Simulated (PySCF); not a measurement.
**BHCl2 (SMILES [H]B(Cl)Cl) at CCSDT/STO-3G**

Aim: the vertical singlet–triplet gap of BHCl2 at CCSDT/STO-3G, from 2 runs. Input form: a Python script.

Program for the calculation: PySCF 2.14.0.

23 further runs of the same task are left out: 10 that didn't finish, 13 set aside as unsound or not needed.

## (1) Starting point

BHCl2 has 4 atoms, charge 0, and is taken as a singlet. SMILES: `[H]B(Cl)Cl`. The coordinates come from a GFN2-xTB relaxation.

Bond lengths: B1–Cl2 1.701 Å, B1–Cl3 1.702 Å, B1–H4 1.173 Å. Angles: Cl2–B1–Cl3 120.2°, Cl2–B1–H4 119.9°, Cl3–B1–H4 119.9°.

## (2) A single-point energy at CCSDT/STO-3G

run.py reads:

```python
from pyscf import gto, scf, cc

mol = gto.M(
    atom=[
    ('B', (-0.067270, -0.112350, 0.001160)),
    ('Cl', (1.633390, -0.145760, 0.012580)),
    ('Cl', (-0.893540, 1.375320, -0.017490)),
    ('H', (-0.672580, -1.117210, 0.003750)),
],
    max_memory=1860,
    verbose=3,
    basis='sto-3g',
)

calc0 = scf.RHF(mol)
calc0.conv_tol = 1e-10
calc0.kernel()
if not calc0.converged:
    calc0 = calc0.newton().run(calc0.mo_coeff, calc0.mo_occ)

mycc = cc.CCSDT(calc0, frozen=11)
mycc.kernel()
etot = mycc.e_tot
print(f'total energy: {etot:.8f} hartree')
```

Launch:

```
$ OMP_NUM_THREADS=1 python run.py
```

What it wrote:

```text
converged SCF energy = -934.177968673401
_make_eris_incore_RCCSDT

WARN: A large `blksize` is being used, which may cause large memory consumption
      for storing contraction intermediates. If memory is sufficient, consider using
      `pyscf.cc.rccsdt_highm.RCCSDT` instead.

RCCSDT converged
E(RCCSDT) = -934.2461085763272   E_corr = -0.06813990292586423
E_corr(same-spin) = -0.0107381155271127
E_corr(oppo-spin) = -0.0574017873987515
total energy: -934.24610858 hartree
```

It took 1.4 s on 1 thread of Arm Neoverse V1, shared host; peak memory 0.1 GiB.

## (3) The triplet at the same level

geometry.xyz reads:

```xyz
4

B     -0.067270    -0.112350     0.001160
Cl     1.633390    -0.145760     0.012580
Cl    -0.893540     1.375320    -0.017490
H     -0.672580    -1.117210     0.003750
```

input.py reads:

```python
from pyscf import gto, scf, cc

mol = gto.M(
    atom='geometry.xyz',
    spin=2,
    max_memory=1860,
    basis='sto-3g',
    verbose=4,
    charge=0,
)

mf = scf.UHF(mol)
mf.conv_tol = 1e-10
mf.kernel()
if not mf.converged:
    mf = mf.newton().run(mf.mo_coeff, mf.mo_occ)

mycc = cc.CCSDT(mf, frozen=11)
mycc.kernel()
e_tot = mycc.e_tot
print(f'total energy: {e_tot:.8f} hartree')
```

Launch:

```
$ OMP_NUM_THREADS=1 python input.py
```

What it wrote:

```text
PySCF version 2.14.0

[INPUT] num. atoms = 4
[INPUT] num. electrons = 40
[INPUT] charge = 0
[INPUT] spin (= nelec alpha-beta = 2S) = 2
[INPUT] symmetry False subgroup None
[INPUT] Mole.unit = angstrom
[INPUT] Symbol           X                Y                Z      unit          X                Y                Z       unit  Magmom
[INPUT]  1 B     -0.067270000000  -0.112350000000   0.001160000000 AA   -0.127121876399  -0.212310730095   0.002192082304 Bohr   0.0
[INPUT]  2 Cl     1.633390000000  -0.145760000000   0.012580000000 AA    3.086659754603  -0.275446479917   0.023772754647 Bohr   0.0
[INPUT]  3 Cl    -0.893540000000   1.375320000000  -0.017490000000 AA   -1.688545881344   2.598978133637  -0.033051309919 Bohr   0.0
[INPUT]  4 H     -0.672580000000  -1.117210000000   0.003750000000 AA   -1.270991996860  -2.111220923625   0.007086472967 Bohr   0.0

nuclear repulsion = 114.167853253251
number of shells = 14
number of NR pGTOs = 72
number of NR cGTOs = 24
basis = sto-3g
ecp = {}

[... 20 lines left out ...]
WARN: HOMO 0.129625384955141 >= LUMO -0.391586655486529
[... 62 lines left out ...]
converged SCF energy = -933.926093810473  <S^2> = 2.0085968  2S+1 = 3.0057258
[... 17 lines left out ...]
WARN: A large `blksize_v_aaa` is being used, which may cause large memory consumption
[... 3 lines left out ...]
WARN: A large `blksize_v_aab` is being used, which may cause large memory consumption
[... 10 lines left out ...]
Init t2, MP2 energy = -0.0464839311258038
[... 20 lines left out ...]
UCCSDT converged
[... 3 lines left out ...]
total energy: -933.99275432 hartree
```

It took 2.7 s on 1 thread of Arm Neoverse V1, shared host; peak memory 0.11 GiB.

## (4) Summary of results

At CCSDT/STO-3G, 11 core orbitals frozen:

| quantity | value |
| --- | --- |
| singlet: total energy | -934.24611 Eh |
| singlet: dipole moment (Hartree–Fock density) | 1.20 D |
| singlet: HOMO energy (Hartree–Fock orbitals) | -11.34 eV |
| singlet: LUMO energy (Hartree–Fock orbitals) | 5.07 eV |
| singlet: HOMO–LUMO gap (Hartree–Fock orbitals) | 16.41 eV |
| singlet: correlation energy (11 core orbitals frozen) | -68.1 mEh |
| singlet: T1 diagnostic | 0.012 |
| triplet: total energy | -933.99275 Eh |
| triplet: dipole moment (Hartree–Fock density) | 1.17 D |
| triplet: HOMO energy (Hartree–Fock orbitals) (highest over α and β) | -5.46 eV |
| triplet: LUMO energy (Hartree–Fock orbitals) (lowest over α and β) | -2.76 eV |
| triplet: correlation energy (11 core orbitals frozen) | -66.7 mEh |
| triplet: ⟨S²⟩ of the reference determinant | 2.009 |
| triplet: T1 diagnostic | 0.011 |
| vertical energy of the triplet above the singlet | 6.894 eV |

In words: At this shape the triplet lies 6.89 eV (159 kcal/mol) above the singlet. In a minimal basis such a difference can be off by several eV, whatever the method. Mulliken charges (singlet) of the mean-field density run from -0.17 on Cl3 to +0.36 on B1; they depend strongly on the basis.
